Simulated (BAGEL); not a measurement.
# HF/6-31G(d) (density fitting with cc-pvqz-jkfit, spherical functions) run of C5H8 (SMILES C=C/C=C\C)

What is the energy change on altering one bond length of C5H8 at HF/6-31G* (density fitting with cc-pvqz-jkfit, spherical functions)? 

The calculation is run with BAGEL 1.2.2.

**1. The molecule**

C5H8 has 13 atoms, charge 0, and is taken as a singlet. SMILES: `C=C/C=C\C`. Geometry: relaxed at PBE0-D4/def2-TZVP. This is one conformer, not always the lowest.

Bond lengths: C1–C2 1.333 Å, C2–C3 1.448 Å, C3–C4 1.337 Å, C4–C5 1.489 Å, C1–H6 1.086 Å, C1–H7 1.083 Å, C2–H8 1.086 Å, C3–H9 1.088 Å, C4–H10 1.087 Å, C5–H11 1.095 Å, C5–H12 1.095 Å, C5–H13 1.089 Å. Some angles: C1–C2–C3 123.6°, C2–C3–C4 126.7°, C3–C4–C5 127.5°, C1–C2–H8 118.6°, C3–C2–H8 117.8°, C2–C1–H6 121.3°, C2–C1–H7 121.7°, C2–C3–H9 115.5°, C4–C3–H9 117.9°, C3–C4–H10 117.2°.

**2. A single-point energy at HF/6-31G(d) (density fitting with cc-pvqz-jkfit, spherical functions)**

input.json

```json
{ "bagel" : [

{
  "title" : "molecule",
  "basis" : "6-31gs.json",
  "df_basis" : "cc-pvqz-jkfit",
  "angstrom" : true,
  "geometry" : [
    { "atom" : "C", "xyz" : [      -0.087750,       1.089120,      -2.224780 ] },
    { "atom" : "C", "xyz" : [       0.190570,       0.487280,      -1.068060 ] },
    { "atom" : "C", "xyz" : [      -0.810270,       0.159170,      -0.074530 ] },
    { "atom" : "C", "xyz" : [      -0.600940,      -0.441370,       1.101940 ] },
    { "atom" : "C", "xyz" : [       0.696870,      -0.909170,       1.661230 ] },
    { "atom" : "H", "xyz" : [      -1.104050,       1.369260,      -2.483640 ] },
    { "atom" : "H", "xyz" : [       0.686340,       1.320200,      -2.946140 ] },
    { "atom" : "H", "xyz" : [       1.222590,       0.225890,      -0.852940 ] },
    { "atom" : "H", "xyz" : [      -1.830410,       0.437560,      -0.328870 ] },
    { "atom" : "H", "xyz" : [      -1.469340,      -0.614670,       1.733010 ] },
    { "atom" : "H", "xyz" : [       0.663630,      -1.984780,       1.863180 ] },
    { "atom" : "H", "xyz" : [       0.901360,      -0.420670,       2.619550 ] },
    { "atom" : "H", "xyz" : [       1.541390,      -0.717820,       1.000060 ] }
  ]
},

{ "title" : "hf" },

{ "title" : "print", "file" : "orbitals.molden", "orbitals" : true }

]}
```

The basis set 6-31G* is read from a file made from the Basis Set Exchange's data (not shown).

The run is started by

```
$ BAGEL_NUM_THREADS=1 BAGEL input.json > input.out
```

The program printed:

```text
* using 1 threads per process

  ===============================================================
  ===============================================================

  *** Geometry ***

  { "atom" : "C", "xyz" : [     -0.165823,      2.058139,     -4.204225 ] },
  { "atom" : "C", "xyz" : [      0.360125,      0.920826,     -2.018341 ] },
  { "atom" : "C", "xyz" : [     -1.531188,      0.300788,     -0.140841 ] },
  { "atom" : "C", "xyz" : [     -1.135612,     -0.834068,      2.082365 ] },
  { "atom" : "C", "xyz" : [      1.316893,     -1.718082,      3.139270 ] },
  { "atom" : "H", "xyz" : [     -2.086352,      2.587526,     -4.693399 ] },
  { "atom" : "H", "xyz" : [      1.296995,      2.494816,     -5.567398 ] },
  { "atom" : "H", "xyz" : [      2.310360,      0.426870,     -1.611823 ] },
  { "atom" : "H", "xyz" : [     -3.458974,      0.826869,     -0.621474 ] },
  { "atom" : "H", "xyz" : [     -2.776650,     -1.161558,      3.274914 ] },
  { "atom" : "H", "xyz" : [      1.254079,     -3.750691,      3.520900 ] },
  { "atom" : "H", "xyz" : [      1.703324,     -0.794951,      4.950232 ] },
  { "atom" : "H", "xyz" : [      2.912805,     -1.356483,      1.889840 ] },

  Number of auxiliary basis functions:      938

  Since a DF basis is specified, we compute 2- and 3-index integrals:
    o Being stored without compression. Storage requirement is 0.055 GB

  Number of basis functions:       86
  Number of electrons      :       38

    * METHOD: MOLECULE                             1.07

  *** RHF ***

  === Nuclear Repulsion ===
   156.3129980822

      * DIIS with orbital gradients will be used.

  === RHF iteration (6-31gs.json) ===
      0       -193.82349400          0.01443987           0.16
      1       -193.94151110          0.00449681           0.16
      2       -193.95307064          0.00148035           0.16
      3       -193.95438929          0.00027111           0.16
      4       -193.95443319          0.00008380           0.16
      5       -193.95443971          0.00001917           0.17
      6       -193.95444019          0.00000747           0.16
      7       -193.95444027          0.00000383           0.16
      8       -193.95444029          0.00000096           0.16
      9       -193.95444029          0.00000049           0.16
     10       -193.95444029          0.00000012           0.16
     11       -193.95444029          0.00000006           0.18
     12       -193.95444029          0.00000002           0.16
     13       -193.95444029          0.00000001           0.16
    * SCF iteration converged.

    * Permanent dipole moment:
           (   -0.057718,     0.079037,    -0.145358) a.u.

    * METHOD: HF                                   2.63

    * METHOD: PRINT                                0.01

  ===============================================================
```

It took 4.2 s on 1 thread of Arm Neoverse V2, shared host; peak memory 0.19 GiB.

**3. The distorted shape, same level**

input.json

```json
{ "bagel": [

{
  "title": "molecule",
  "basis": "6-31gs.json",
  "df_basis": "cc-pvqz-jkfit",
  "angstrom": true,
  "geometry": [
    { "atom": "C", "xyz": [   -0.282422,    1.159290,   -2.308674 ] },
    { "atom": "C", "xyz": [   -0.004102,    0.557450,   -1.151954 ] },
    { "atom": "C", "xyz": [   -1.004942,    0.229340,   -0.158424 ] },
    { "atom": "C", "xyz": [   -0.795612,   -0.371200,    1.018046 ] },
    { "atom": "C", "xyz": [    0.696870,   -0.909170,    1.661230 ] },
    { "atom": "H", "xyz": [   -1.298722,    1.439430,   -2.567534 ] },
    { "atom": "H", "xyz": [    0.491668,    1.390370,   -3.030034 ] },
    { "atom": "H", "xyz": [    1.027918,    0.296060,   -0.936834 ] },
    { "atom": "H", "xyz": [   -2.025082,    0.507730,   -0.412764 ] },
    { "atom": "H", "xyz": [   -1.664012,   -0.544500,    1.649116 ] },
    { "atom": "H", "xyz": [    0.663630,   -1.984780,    1.863180 ] },
    { "atom": "H", "xyz": [    0.901360,   -0.420670,    2.619550 ] },
    { "atom": "H", "xyz": [    1.541390,   -0.717820,    1.000060 ] }
  ]
},
{
  "title": "hf"
},
{
  "title": "print",
  "file": "orbitals.molden",
  "orbitals": true
}

]}
```

The basis set 6-31G* is read from a file made from the Basis Set Exchange's data (not shown).

The run is started by

```
$ BAGEL_NUM_THREADS=1 BAGEL input.json > input.out
```

The program printed:

```text
* using 1 threads per process

  ===============================================================
  ===============================================================

  *** Geometry ***

  { "atom" : "C", "xyz" : [     -0.533700,      2.190741,     -4.362762 ] },
  { "atom" : "C", "xyz" : [     -0.007752,      1.053428,     -2.176878 ] },
  { "atom" : "C", "xyz" : [     -1.899065,      0.433390,     -0.299378 ] },
  { "atom" : "C", "xyz" : [     -1.503489,     -0.701466,      1.923828 ] },
  { "atom" : "C", "xyz" : [      1.316893,     -1.718082,      3.139270 ] },
  { "atom" : "H", "xyz" : [     -2.454229,      2.720128,     -4.851936 ] },
  { "atom" : "H", "xyz" : [      0.929118,      2.627419,     -5.725934 ] },
  { "atom" : "H", "xyz" : [      1.942483,      0.559472,     -1.770360 ] },
  { "atom" : "H", "xyz" : [     -3.826850,      0.959471,     -0.780011 ] },
  { "atom" : "H", "xyz" : [     -3.144527,     -1.028956,      3.116378 ] },
  { "atom" : "H", "xyz" : [      1.254079,     -3.750691,      3.520900 ] },
  { "atom" : "H", "xyz" : [      1.703324,     -0.794951,      4.950232 ] },
  { "atom" : "H", "xyz" : [      2.912805,     -1.356483,      1.889840 ] },

  Number of auxiliary basis functions:      938

  Since a DF basis is specified, we compute 2- and 3-index integrals:
    o Being stored without compression. Storage requirement is 0.055 GB

  Number of basis functions:       86
  Number of electrons      :       38

    * METHOD: MOLECULE                             1.00

  *** RHF ***

  === Nuclear Repulsion ===
   152.5747172927

      * DIIS with orbital gradients will be used.

  === RHF iteration (6-31gs.json) ===
      0       -193.81019453          0.01402887           0.14
      1       -193.92301889          0.00436898           0.14
      2       -193.93384881          0.00155097           0.14
      3       -193.93524608          0.00036481           0.14
      4       -193.93531804          0.00007268           0.14
      5       -193.93532462          0.00002163           0.15
      6       -193.93532519          0.00000949           0.14
      7       -193.93532531          0.00000381           0.14
      8       -193.93532533          0.00000099           0.14
      9       -193.93532533          0.00000034           0.14
     10       -193.93532533          0.00000015           0.14
     11       -193.93532533          0.00000003           0.14
     12       -193.93532533          0.00000002           0.17
     13       -193.93532533          0.00000001           0.14
    * SCF iteration converged.

    * Permanent dipole moment:
           (   -0.068458,     0.066042,    -0.115088) a.u.

    * METHOD: HF                                   2.28

    * METHOD: PRINT                                0.01

  ===============================================================
```

Run time: 3.6 s. Hardware: 1 thread of Arm Neoverse V2, shared host; peak memory 0.19 GiB.

**4. Summary of results**

At HF/6-31G* (density fitting with cc-pvqz-jkfit, spherical functions):

| quantity | value |
| --- | --- |
| first shape: total energy | -193.95444 Eh |
| first shape: dipole moment | 0.45 D |
| first shape: HOMO energy | -8.33 eV |
| first shape: LUMO energy | 3.65 eV |
| first shape: HOMO–LUMO gap | 11.98 eV |
| distorted shape: total energy | -193.93533 Eh |
| distorted shape: dipole moment | 0.38 D |
| distorted shape: HOMO energy | -8.46 eV |
| distorted shape: LUMO energy | 3.64 eV |
| distorted shape: HOMO–LUMO gap | 12.10 eV |
| energy change with the C4–C5 bond stretched from 1.489 to 1.712 Å | 0.520 eV |

In words: With the C4–C5 bond stretched from 1.489 to 1.712 Å the energy rises by 0.52 eV (50.2 kJ/mol). The first shape isn't relaxed at this level, so the change isn't measured from a minimum.
